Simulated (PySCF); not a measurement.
Species: C2H3N3.
SMILES with atom numbers: `[cH:1]1[cH:2][nH:3][n:4][n:5]1` (hydrogens: H6 on C1; H7 on C2; H8 on N3)

Geometry (PBE0-D3(BJ)/def2-SVP, Å), atoms numbered from 1 in this order:
```xyz
8
C2H3N3 angstrom
C     -1.1369    0.3689    0.0151
C      0.1327    0.8411   -0.2323
N      0.9063   -0.2516   -0.0493
N      0.1845   -1.3179    0.2835
N     -1.0505   -0.9496    0.3243
H     -2.0891    0.8932   -0.0116
H      0.5292    1.8137   -0.5092
H      1.9122   -0.3376   -0.1346
```

The closed-shell ground state was solved at several levels (PySCF, density fitting, gas phase, non-relativistic).

```
              level  basis functions  total energy (Eh)  HOMO (eV)  LUMO (eV)  gap (eV)  dipole (D)
B3LYP/aug-cc-pVTZ-J              290          -242.3226      -7.58      -0.62      6.96        4.43
      B3LYP/6-31G-J               72          -242.1694      -7.08      -0.23      6.85        4.83
        B3LYP/pcJ-2              327          -242.3304      -7.57      -0.48      7.09        4.47
         PBE0/pcJ-1              165          -241.9553      -7.77      -0.10      7.67        4.52
          KT2/pcJ-1              165          -246.3135      -6.39      -1.04      5.35        4.27
          LDA/pcJ-1              165          -240.2304      -6.18      -1.37      4.81        4.49
          PBE/pcJ-1              165          -241.9607      -6.09      -1.11      4.98        4.36
    CAM-B3LYP/pcJ-1              165          -242.1161      -9.06       1.10     10.16        4.57
        B3LYP/pcJ-0               74          -241.7472      -6.98      -0.34      6.64        4.66
    BHandHLYP/pcJ-1              165          -242.0729      -8.67       1.04      9.71        4.61
```

Estimate the row for B97-2/pcJ-1, a basis of 165 functions; the other rows only guide the guess.

Total energy -242.1442 Eh, HOMO -7.51 eV, LUMO -0.18 eV, gap 7.33 eV, dipole 4.48 D.

Over all these levels, which gives the widest orbital gap and which the narrowest?

CAM-B3LYP/pcJ-1 (range-separated hybrid) has the widest, 10.16 eV, and LDA/pcJ-1 (LDA) the narrowest, 4.81 eV. The two share the basis. From the narrowest to the widest the HOMO moves by -2.88 eV and the LUMO by +2.47 eV.

How much does the basis alone move the frontier levels among the 4 B3LYP rows?

The HOMO by 0.60 eV and the LUMO by 0.39 eV. By rising basis size (HOMO, LUMO in eV): 6-31G-J -7.08, -0.23; pcJ-0 -6.98, -0.34; aug-cc-pVTZ-J -7.58, -0.62; pcJ-2 -7.57, -0.48.

In the pcJ-1 basis, how does the gap go with the fixed share of exact exchange?

LDA (0 %) 4.81 eV; PBE (0 %) 4.98 eV; KT2 (0 %) 5.35 eV; B97-2 (21 %) 7.33 eV; PBE0 (25 %) 7.67 eV; BHandHLYP (50 %) 9.71 eV. Each rise in the share widens the gap here.

How far do the dipole and the HOMO energy spread over the levels?

The dipole runs from 4.27 to 4.83 D (mean 4.52 D) and the HOMO from -9.06 to -6.09 eV.

Run times: 11 timed runs behind this (inputs of 8 atoms) took 5.5 to 46 s of wall time each (median 16 s), on one thread of Arm Neoverse V1. For example: B3LYP/6-31G-J indirect spin-spin coupling, 5.5 s; LDA/pcJ-1 indirect spin-spin coupling, 9.3 s; KT2/pcJ-1 indirect spin-spin coupling, 16 s; PBE0/pcJ-1 indirect spin-spin coupling, 16 s; CAM-B3LYP/pcJ-1 indirect spin-spin coupling, 22 s; B3LYP/pcJ-2 indirect spin-spin coupling, 46 s. Each time covers all that its run computed. The hosts were shared with other jobs.
